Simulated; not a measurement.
Start from `O=COCF` and change one atom or group to get `N#COCF`.

PBE0-D4/def2-TZVP geometries, multiplicity 1. Each molecule was computed in one conformer, which needn't be the lowest.

```tsv
property	`O=COCF`
size of the dipole moment (ωB97M-V/def2-TZVPP) / D	2.23
LUMO energy (PBE/def2-TZVPP) / eV	-1.64
HOMO–LUMO gap (B3LYP/def2-TZVPP) / eV	7.76
size of the dipole moment (PBE/def2-TZVPP) / D	2.10
HOMO energy (PBE0/def2-TZVPP) / eV	-8.78
HOMO–LUMO gap (PBE0/def2-TZVPP) / eV	8.33
```

(1) Give the same properties after the change, and the shifts. (Estimate.)

Results:

(1) Computed: 
```json
{"property": "size of the dipole moment (ωB97M-V/def2-TZVPP) / D", "`N#COCF`": "4.24", "shift": "2.01"}
{"property": "LUMO energy (PBE/def2-TZVPP) / eV", "`N#COCF`": "-0.42", "shift": "1.22"}
{"property": "HOMO–LUMO gap (B3LYP/def2-TZVPP) / eV", "`N#COCF`": "9.07", "shift": "1.31"}
{"property": "size of the dipole moment (PBE/def2-TZVPP) / D", "`N#COCF`": "4.15", "shift": "2.05"}
{"property": "HOMO energy (PBE0/def2-TZVPP) / eV", "`N#COCF`": "-9.10", "shift": "-0.32"}
{"property": "HOMO–LUMO gap (PBE0/def2-TZVPP) / eV", "`N#COCF`": "9.68", "shift": "1.35"}
```

With PBE0 the HOMO falls by 0.32 eV and the LUMO rises by 1.04 eV, so the gap widens by about 1.36 eV. PBE moves the HOMO by -0.57 eV and ωB97M-V by -0.22 eV. Dipoles are sizes alone; their direction can turn.

B3LYP here is the variant with VWN-RPA as its local correlation; programs differ in this.

Positive LUMOs are unbound, so they and the gaps depend on the basis.

Wall-clock times of runs on species here (7 to 8 atoms): PBE0-D4/def2-TZVPP single point (2 runs), 1.8 to 2.2 s each on 2 threads; wB97M-V/def2-TZVPP single point (2 runs), 6 to 6.5 s each on 2 threads; PBE0-D4/def2-TZVP relaxation (2 runs), 23 to 47 s each on 2 threads, plus one NVIDIA H100 GPU for one of the runs. The processor was AMD EPYC 7R13. The hosts and some GPUs were shared, so the times are rough. The program was a development build.
